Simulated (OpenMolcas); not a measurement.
# BF (SMILES [B]F): a chain of runs

We compute a single-point energy (singlet BF, HF/ANO-S-MB), then the energy (singlet BF, CASSCF(4,5)/ANO-S-VDZ), then the energy (singlet BF, CASPT2(4,5)/ANO-S-VDZ), then a single-point energy (singlet BF, CASPT2(4,5)/ANO-S-VDZ) of BF. 

The calculation is run with OpenMolcas 26.06.

## (1) The molecule

The species is BF (2 atoms), meant as a singlet with charge 0. SMILES: `[B]F`. The coordinates come from a PBE0-D4/def2-TZVP relaxation.

Bond lengths: B1–F2 1.263 Å.

## (2) A single-point energy at HF/ANO-S-MB (run 1)

Input file step1.inp:

```
* BF Hartree-Fock
>>> EXPORT MOLCAS_PRINT=2

&GATEWAY
 COORD
 2
 bohr
 B      0.00000000     0.00000000    -0.01766894
 F      0.00000000     0.00000000     2.36922523
 BASIS=ANO-S-MB
 GROUP=NoSym

&SEWARD

&SCF
 PRORBITALS=0
```

Started as:

```
$ export MOLCAS_MEM=1860
$ pymolcas step1.inp > step1.log
```

The program printed, shortened:

```text
--- Start Module: gateway ---
[...]
--- Stop Module: gateway /rc=_RC_ALL_IS_WELL_ ---
--- Start Module: seward ---
[...]
      Basis functions           10
--- Stop Module: seward /rc=_RC_ALL_IS_WELL_ ---
--- Start Module: scf ---
[...]
       Convergence after   8 Iterations
[...]
::    Total SCF energy                               -123.9928067637
[...]
      Total spin, S                                     0.0000000000
[...]
      Total electronic charge=   14.000000
      Total            charge=   -0.000000
[...]
      Dipole Moment (debye):
      Origin of the operator (angstrom)=    0.0000    0.0000    0.7903
                   X=  6.0019E-16               Y=  1.0858E-15               Z=  6.7320E-01           Total=  6.7320E-01
      Quadrupole Moment (debye*angstrom):
[...]
--- Stop Module: scf /rc=_RC_ALL_IS_WELL_ ---
[...]
```

Run time: 1.7 s. Hardware: 1 thread of Arm Neoverse V1, shared host; peak memory 0.37 GiB.

## (3) The energy at CASSCF(4,5)/ANO-S-VDZ (RICD fitting) (run 2)

Input file step2.input:

```
* BF CASSCF
>>> EXPORT MOLCAS_PRINT=2

&gateway
  coord
  2
  bohr
  B      0.00000000     0.00000000    -0.01766894
  F      0.00000000     0.00000000     2.36922523
  basis=ANO-S-MB
  group=NoSym

&seward

&rasscf
  fileorb=$CurrDir/step1.ScfOrb
  spin=1
  nactel=4 0 0
  inactive=5
  ras2=5
  orblisting=Nothing
>>> COPY $Project.RunFile RUNFIL1
>>> COPY $Project.RasOrb INPORB

&gateway
  coord
  2
  bohr
  B      0.00000000     0.00000000    -0.01766894
  F      0.00000000     0.00000000     2.36922523
  basis=ANO-S-VDZ
  group=NoSym
  ricd

&seward
>>> COPY $Project.RunFile RUNFIL2

&expbas

&rasscf
  fileorb=$Project.ExpOrb
  spin=1
  nactel=4 0 0
  inactive=5
  ras2=5
  orblisting=Nothing
  orbappear=Compact
```

Started as:

```
$ export MOLCAS_MEM=1860
$ pymolcas step2.input > step2.log
```

The program printed, shortened:

```text
--- Start Module: gateway ---
[...]
--- Stop Module: gateway /rc=_RC_ALL_IS_WELL_ ---
[...]
      Basis functions           10
[...]
      Number of active orbitals                  5
[...]
      Spin quantum number                      0.0
[...]
      Active orbitals                            5
[...]
      Number of CSFs                            50
[...]
      Number of root(s) required                 1
[...]
      Convergence after  9 iterations
[...]
      printout of CI-coefficients larger than  0.05 for root  1
      energy=    -124.019830
      conf/sym  11111     Coeff  Weight
             1  22000  -0.97830 0.95707
             8  20200   0.12896 0.01663
            10  20020   0.13734 0.01886
            20  02200   0.05132 0.00263
            27  uud0d   0.05281 0.00279
      Natural orbitals and occupation numbers for root  1
      sym 1:   1.990469   1.923099   0.042413   0.038235   0.005784
      ************************************************************************************************************************
      *                                                    Final results                                                     *
[...]
::    RASSCF root number  1 Total energy:   -124.01983013
[...]
--- Start Module: expbas ---
[...]
--- Stop Module: expbas /rc=_RC_ALL_IS_WELL_ ---
--- Start Module: rasscf ---
[...]
      Convergence after 13 iterations
[...]
      Natural orbitals and occupation numbers for root  1
      sym 1:   1.995583   1.894771   0.049887   0.050076   0.009682
      ************************************************************************************************************************
      *                                                    Final results                                                     *
[...]
::    RASSCF root number  1 Total energy:   -124.09585239
[...]
      Total electronic charge=   14.000000
      Total            charge=   -0.000000
[...]
      Dipole Moment (debye):
      Origin of the operator (angstrom)=    0.0000    0.0000    0.7903
                   X=  7.2107E-10               Y= -1.3416E-10               Z=  1.3606E-01           Total=  1.3606E-01
      Quadrupole Moment (debye*angstrom):
[...]
--- Stop Module: rasscf /rc=_RC_ALL_IS_WELL_ ---
[...]
```

Wall time 3.6 s (1 thread of Arm Neoverse V1, shared host); peak memory 0.37 GiB.

Run 3 isn't shown in full; the table further down has it.

## (4) The distorted shape: a single-point energy at CASPT2(4,5)/ANO-S-VDZ (RICD fitting, ipea shift 0.25 Eh, pt2 variant SS) (run 4)

Input file step4.inp:

```
>>> EXPORT MOLCAS_PRINT=2

&GATEWAY
  Coord
  2
  angstrom
  B        0.000000       0.000000      -1.903960
  F        0.000000       0.000000       1.253740
  Basis=ANO-S-VDZ
  Group=NoSym
  RICD

&SEWARD

&RASSCF
  FileOrb=$CurrDir/step2.RasOrb
  Spin=1
  Nactel=4 0 0
  Inactive=5
  Ras2=5
  OrbListing=Nothing
  OrbAppear=Compact

&CASPT2
  Imaginary=0.2
```

Started as:

```
$ export MOLCAS_MEM=1860
$ pymolcas step4.inp > step4.log
```

The program printed, shortened:

```text
--- Start Module: gateway ---
[...]
--- Stop Module: gateway /rc=_RC_ALL_IS_WELL_ ---
[...]
      Basis functions           18
[...]
--- Start Module: rasscf ---
[...]
      Number of active orbitals                  5
[...]
      Spin quantum number                      0.0
[...]
      Active orbitals                            5
[...]
      Number of CSFs                            50
[...]
      Number of root(s) required                 1
[...]
      Convergence after 18 iterations
[...]
      printout of CI-coefficients larger than  0.05 for root  1
      energy=    -123.915877
      conf/sym  11111     Coeff  Weight
             1  22000  -0.95958 0.92080
             8  20200   0.16833 0.02834
            10  20020   0.16834 0.02834
            13  20002   0.15007 0.02252
      Natural orbitals and occupation numbers for root  1
      sym 1:   1.999990   1.841607   0.056678   0.056674   0.045051
      ************************************************************************************************************************
      *                                                    Final results                                                     *
[...]
::    RASSCF root number  1 Total energy:   -123.91587731
[...]
      Total electronic charge=   14.000000
      Total            charge=   -0.000000
[...]
      Dipole Moment (debye):
      Origin of the operator (angstrom)=    0.0000    0.0000    0.0952
                   X= -1.8393E-06               Y=  2.7040E-07               Z= -1.3169E+01           Total=  1.3169E+01
      Quadrupole Moment (debye*angstrom):
[...]
--- Stop Module: rasscf /rc=_RC_ALL_IS_WELL_ ---
[...]
--- Start Module: caspt2 ---
[...]
      E2 (Variational):          -0.1547184784
      Total energy:            -124.0705957921
[...]
      Reference weight:           0.94455
[...]
::    CASPT2 Root  1     Total energy:   -124.07059579
[...]
--- Stop Module: caspt2 /rc=_RC_ALL_IS_WELL_ ---
[...]
```

Wall time 2.2 s (1 thread of Arm Neoverse V1, shared host); peak memory 0.083 GiB.

## (5) The series

```
run                                                                     level  integral approximation      active rule       partner  energy (Eh)  dipole moment (D) of the reference  wall time
  1                                                               HF/ANO-S-MB                    none                –          base  -123.992807                                0.67      1.7 s
  2                                      CASSCF(4,5)/ANO-S-VDZ (RICD fitting)                    RICD  frontier window          base  -124.095852                                0.14      3.6 s
  3  CASPT2(4,5)/ANO-S-VDZ (RICD fitting, ipea shift 0.25 Eh, pt2 variant SS)                    RICD  frontier window          base  -124.239989                                0.14      1.8 s
  4  CASPT2(4,5)/ANO-S-VDZ (RICD fitting, ipea shift 0.25 Eh, pt2 variant SS)                    RICD  frontier window  B1–F2 3.16 Å            –                                   –      2.2 s
```

## (6) What came out

```
                                                    quantity          value
                  run 3, CASPT2(4,5)/ANO-S-VDZ: total energy  -124.23999 Eh
run 3, CASPT2(4,5)/ANO-S-VDZ: dipole moment (CASSCF density)         0.14 D
```

**Reading.** In run 1 the basis is minimal, so the values are rough. All runs together took 9.3 s, the longest 3.6 s. 1 of the 4 runs ended normally but are set aside, since settings or state are in doubt.
